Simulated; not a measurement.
# Volume per atom (Å³) in related cells

A. Li (bcc, Im-3m)
B. Al (fcc, Fm-3m)

Plane-wave PAW calculations with the program, its PAW set soft_1. Each column's cells are at rest at that level. No structure search was made; lower ones may exist.

```csv
system,PBE,r2SCAN (own geometry)
A,20.31,21.00
B,16.50,15.91
```

With PBE the value of A exceeds that of B by 3.81 Å³. With r2SCAN (own geometry) the value of A exceeds that of B by 5.09 Å³.
